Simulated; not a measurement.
# Redistribution: C3H4 + C4H4O2 → C2H2O + C5H6O

Species: C3H4 `C#CC`, singlet; C4H4O2 (3-butynoic acid) `C#CCC(=O)O`, singlet; C2H2O (ethynol) `C#CO`, singlet; C5H6O (4-pentyne-2-one) `C#CCC(C)=O`, singlet. The partners trade CH3 for OH; both sit on C, so the bond types are kept.

Shapes, held fixed at every level: PBE0-D4/def2-TZVP. Flexible molecules stand in one conformer, not always the lowest. Programs: an electronic-structure code. The zero-point and thermal change to 298 K, harmonic and unscaled (PBE0-D4/def2-TZVP), is -3.4 kJ/mol.

| level | kind | ΔH(298 K) (kJ/mol) | less CCSD(T)/CBS estimate |
| --- | --- | --- | --- |
| HF/def2-SVP | Hartree–Fock | +122.8 | +10.1 |
| r2SCAN-D4/def2-TZVPP | meta-GGA | +112.8 | +0.1 |
| PBE0-D4/def2-TZVPP | global hybrid | +108.6 | -4.1 |
| r2SCAN0-D4/def2-TZVPP | global hybrid | +113.0 | +0.3 |
| CCSD(T)/def2-SVP | coupled cluster or CI | +117.1 | +4.4 |
| CCSD/def2-SVP | coupled cluster or CI | +117.3 | +4.6 |
| CCSD(T)/def2-TZVPP | coupled cluster or CI | +113.4 | +0.7 |
| CCSD(T)/CBS estimate | coupled cluster or CI | +112.7 | 0.0 |

The highest level, CCSD(T)/CBS estimate, gives ΔH(298 K) = +112.7 kJ/mol; the levels span +108.6 to +122.8. The column of differences is taken from that level and isn't an error. No measured value is set beside it here. The CBS estimate extrapolates MP2 from def2-TZVPP and def2-QZVPP and adds CCSD(T) − MP2 in the triple-zeta set, cores frozen.

Time and hardware: 24 of the runs behind this (inputs of 5 to 12 atoms) took 0.3 s to 2.4 min of wall time each (median 2.5 s), on 4 threads of various Arm Neoverse and Intel Xeon processors (where recorded). Some hosts were shared with other jobs. The program was a development build.
